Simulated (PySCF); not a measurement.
Structure problem from calculated spectra and properties.

Formula: C4H5ClO.

| Item | Value |
| --- | --- |
| 13C NMR | chemical shifts (computed TMS as zero) by class: 219.4 (1 C), 66.1 (1 C), 27.7 (1 C), 16.2 (1 C) ppm [GIAO PBE0/pcSseg-1] |
| NMR, other nuclei | isotropic shieldings of nuclei other than C and H, by class: -119 (1 O), 901 (1 Cl) ppm [GIAO PBE0/pcSseg-1] |
| Polarisability | 64.9 au [CAM-B3LYP/def2-SVPD] |
| UV, strongest line | among the 8 lowest singlet transitions: S6 at 7.26 eV (171 nm, f = 0.095) [TDDFT CAM-B3LYP/def2-SVPD] |
| Rotational structure | rotational constants A, B, C: 3.227, 2.363, 1.483 GHz [GFN2-xTB] |
| 1H NMR | chemical shifts (computed TMS as zero) by class: 2.32 (2 H), 1.29 (3 H) ppm [GIAO PBE0/pcSseg-1] |

The electronic properties come from PySCF, for the isolated species, density fitting. Levels stand in brackets. One conformer (not necessarily the lowest) at the GFN2-xTB geometry, without solvent, vibrations or thermal averaging. NMR classes are plain means over equivalent atoms (diastereotopic ones count apart unless rotation or inversion swaps them), as if these changed places fast.

Problem. Propose a structure and show how it fits.

Solution. Numbering: `[CH3:1][CH2:2][C:3]([Cl:4])=[C:5]=[O:6]`. Its formula, C4H5ClO, gives 2 degrees of unsaturation: 0 rings and 2 π bonds in the structure found. 4 carbons fall into 4 classes; from least to most shielded: central carbon of a ketene [C5] (219.4 ppm), outer carbon of cumulated double bonds [C3] (66.1 ppm), chain CH2 carbon [C2] (27.7 ppm), methyl carbon [C1] (16.2 ppm). Hydrogen classes from least to most shielded: 2 H on a chain CH2 carbon, C2 (2.32 ppm), 3 H on a methyl carbon, C1 (1.29 ppm, a mean of values up to 0.8 ppm apart in this geometry). The other shieldings belong to: -119 ppm, oxygen bonded to C [O6]; 901 ppm, vinyl chlorine [Cl4]. The optimised geometry has point group C1 and is an asymmetric top. Structure: `CCC(Cl)=C=O`. Computed isomers that give other values at the same levels: `O=C(Cl)C1CC1` (13C chemical shifts (computed TMS as zero) by class: 184.0 (1 C), 24.5 (1 C), 14.3 (2 C) ppm); `O=C1CC(Cl)C1` (static isotropic polarisability: 61.1 au); `CC(=O)/C=C/Cl` (13C chemical shifts (computed TMS as zero) by class: 196.6 (1 C), 153.4 (1 C), 135.6 (1 C), 34.0 (1 C) ppm). The assignments are read from this structure; whether some other isomer fits the data as well wasn't checked.

The values belong to the conformer `[CH3:1][CH2:2][C:3]([Cl:4])=[C:5]=[O:6]`: C1–C2–C3–Cl4 69°.

Wall time of the runs with 11 atoms in the input: PBE0/pcSseg-1 NMR shielding (3 runs), 9.2 to 16 s each; TDDFT CAM-B3LYP/def2-SVPD (2 runs), 22 to 27 s each. They ran on one thread of Arm Neoverse V1 or Arm Neoverse V2 (where recorded). The times give a sense of scale, and aren't a controlled comparison. Some hosts were shared, so the times are rough.
